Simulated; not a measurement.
# Four-centre ligand exchange

Start structure (AlNH6, singlet), relaxed at PBE0-D4/def2-TZVP:

```xyz
8
angstrom
Al -0.6398 -0.5119 0.2169
N -0.6153 0.9597 -0.7648
H -0.4671 -1.9013 -0.5230
H -0.9207 -0.3653 1.7685
H 1.9375 -0.2165 0.5289
H 1.9286 -0.8412 0.9436
H -0.4774 0.9843 -1.7620
H -0.7457 1.8923 -0.4079
```

The step: AlNH₄ ([NH2][AlH2]) + H₂ → AlH₃ + NH₃ (still joined by a long Al–N bond); bonds formed: Al1–H6, N2–H5; bonds broken: H5–H6; bonds weakened to dative contacts: Al1–N2. Basis: def2-TZVPP and def2-QZVPP; cores frozen in the correlated methods. Extrapolation: Hartree–Fock as exp(−7.88 √X), correlation as X^−2.97. Energies below are by CCSD(T) at an estimated basis limit (MP2 extrapolated from triple and quadruple zeta, plus CCSD(T) − MP2 in triple zeta).

Q: What are the electronic barrier and the energy of the step, from the start structure to the end structure? (Judge from chemistry; the value comes from the calculation.)

A: By the calculation: Barrier 0.992 eV; step energy -0.393 eV (downhill); reverse barrier, their difference, 1.386 eV. Barrier and step energy count from the start structure, the reverse barrier from the end structure.

The saddle point: One imaginary mode of 1267i cm⁻¹.
| pair | start (Å) | saddle (Å) | end (Å) |
| --- | --- | --- | --- |
| Al1–H6 | 2.69 | 1.81 | 1.60 |
| N2–H5 | 3.09 | 1.41 | 1.01 |
| Al1–N2 | 1.77 | 1.90 | 2.06 |
| H5–H6 | 0.75 | 1.00 | 3.02 |

Zero-point energy (harmonic, PBE0-D4): ZPE is 1.391 eV at the start and 1.454 eV at the saddle, so the barrier goes from 0.992 to 1.055 eV.

No T1 diagnostic of these runs exceeds 0.013.

Labels in which every atom is bracketed show which atoms are joined, not bond orders.

For scale, one of the runs: CCSD(T)/def2-TZVPP, 157 basis functions, launched by `dft run in.yaml --threads 2 --pin off --events-out ev --progress --plain --max-ram 4352MiB`. Time: 10 s of wall clock on 2 CPU threads of an Arm Neoverse V1; the host was shared. Peak host memory: 1 GiB.
